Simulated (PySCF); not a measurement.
Partners of phosphine

Gas-phase complexes of phosphine, each in one structure from a short search with a few starts, optimised by PBE0-D3(BJ)/def2-SVPD or PBE0-D3(BJ)/def2-TZVPD; other ways of binding may lie lower. Energies in kcal/mol, wB97M-D3(BJ)/def2-TZVPD, counterpoise-corrected (PySCF): interaction is complex less parts frozen as they stand in it, binding adds what it costs to deform them. Contacts are written partner···phosphine; electrostatic, Pauli and orbital are terms of the uncorrected same energy, whose rest is dispersion or correlation.

7 other partners are left out, for which the search missed the form known or expected to bind best.

Frequency runs check only 4 of the 7 structures; these show no clear imaginary mode.

Task: Order these partners of phosphine by binding energy, strongest first: formic acid, fluoroform, sulfur trioxide, gallane, acetylene, hydrogen bromide, phosphorus trifluoride.

Result: gallane (-12.0), sulfur trioxide (-8.8), formic acid (-4.2), hydrogen bromide (-2.2), fluoroform (-1.7), phosphorus trifluoride (-1.3), acetylene (-1.0).
```tsv
partner	contact	distance (Å)	binding	interaction	electrostatic	Pauli	orbital
gallane	Ga···P	2.52	-12.0	-15.2	-42.1	55.7	-27.5
sulfur trioxide	S···P	2.42	-8.8	-19.8	-63.2	110.1	-64.3
formic acid	H···P	2.39	-4.2	-4.6	-8.5	10.4	-5.2
hydrogen bromide	H···P	2.41	-2.2	-2.5	-6.3	10.0	-5.4
fluoroform	H···P	3.09	-1.7	-1.6	-2.4	2.2	-0.6
phosphorus trifluoride	P···P	3.48	-1.3	-1.7	-4.7	6.0	-2.0
acetylene	C···P	3.70	-1.0	-1.0	-1.3	1.3	-0.3
```

Timing: 11 timed runs behind this (inputs of 6 to 9 atoms) needed 19 s to 8.1 min of wall time each (median 40 s), on one thread of various AMD EPYC, Arm Neoverse and Intel Xeon processors. The hosts were shared with other jobs.
